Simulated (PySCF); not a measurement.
## Löwdin shares of the frontier orbitals

Ethoxyacetaldehyde, C₄H₈O₂.
Numbering: `[CH3:1][CH2:2][O:3][CH2:4][CH:5]=[O:6]` (hydrogens: H7, H8, H9 on C1; H10, H11 on C2; H12, H13 on C4; H14 on C5)

Geometry (GFN2-xTB, Å), atoms numbered from 1 in this order:
```xyz
14
C4H8O2 angstrom
C      1.9645   -0.6376    0.7476
C      0.5094   -0.2055    0.6946
O      0.3169    0.5826   -0.4670
C     -1.0063    1.0097   -0.6386
C     -1.9326   -0.0849   -1.1162
O     -3.1275   -0.0558   -1.0462
H      2.2094   -1.2202   -0.1357
H      2.6087    0.2364    0.7736
H      2.1398   -1.2393    1.6346
H     -0.1514   -1.0847    0.6708
H      0.2515    0.3870    1.5865
H     -0.9815    1.7747   -1.4242
H     -1.4095    1.4713    0.2758
H     -1.3920   -0.9343   -1.5778
```

The calculation used TDDFT PBE0/def2-SVPD, vertical, gas phase, core orbitals frozen in the response in PySCF 2.14.0, density-fitted response routines.

Frontier orbitals with the atoms that hold most of them (Löwdin shares over 4%, at most four atoms; ? is withheld):

```json
{"orbital": "HOMO-3", "ε (eV)": "-10.44", "atoms": "C1 22%, C2 16%, O6 15%, C4 10%"}
{"orbital": "HOMO-2", "ε (eV)": "-9.65", "atoms": "O3 42%, C2 14%, C4 10%, C1 7%"}
{"orbital": "HOMO-1", "ε (eV)": "-8.52", "atoms": "?"}
{"orbital": "HOMO", "ε (eV)": "-7.40", "atoms": "O6 39%, O3 20%, C5 14%, C4 10%"}
{"orbital": "LUMO", "ε (eV)": "-1.10", "atoms": "?"}
{"orbital": "LUMO+1", "ε (eV)": "0.72", "atoms": "C1 19%, C2 18%, H11 9%, H10 8%"}
{"orbital": "LUMO+2", "ε (eV)": "1.16", "atoms": "C4 17%, H13 13%, H12 12%, O3 12%"}
```

(1) Give the leading atoms of the LUMO.

(2) Give the leading atoms of the HOMO-1.

(3) How does S1 compare with the orbital gap of 6.30 eV?

(4) Give energy, strength and leading configuration of S1, S2, S3 and S4, and follow the Löwdin shares of the leading atoms from the occupied to the empty orbital.

## Answers

(1) C5 (bonded to C, O and H) 42%; O6 (bonded to C) 34%; C4 (bonded to C, O and 2 H) 9%; H14 (bonded to C) 6%. By element: carbon 51% or more, oxygen 34% or more, hydrogen 6% or more.

(2) O3 (bonded to 2 C) 42%; O6 (bonded to C) 20%; C2 (bonded to C, O and 2 H) 10%; H11 (bonded to C) 6%. By element: oxygen 63%, carbon 10% or more, hydrogen 6% or more.

(3) S1 is at 4.10 eV (f = 0.0003), 2.20 eV below the gap, made of HOMO→LUMO (92%). 

(4) 
- S1 (4.10 eV, f 0.0003), HOMO→LUMO (92%): O6 39% → 34%, O3 20% → at most 6%, C5 14% → 42%
- S2 (5.91 eV, f 0.0013), HOMO-1→LUMO (91%): O3 42% → at most 6%, O6 20% → 34%, C5 at most 6% → 42%
- S3 (7.06 eV, f 0.0039), HOMO→LUMO+1 (89%): O6 39% → at most 9%, O3 20% → at most 9%, C1 at most 11% → 19%, C2 at most 11% → 18%
- S4 (7.29 eV, f 0.021), HOMO-2→LUMO (96%): O3 42% → at most 6%, C2 14% → at most 6%, C5 at most 7% → 42%, O6 at most 7% → 34%

One conformer stands for the species.

Time and hardware: the TDDFT PBE0/def2-SVPD run behind this (14 atoms in its input) needed 40 s of wall time on one thread of Intel Xeon at 2.7 GHz, with a peak memory of 0.76 GiB. The host was shared, so the time is rough.
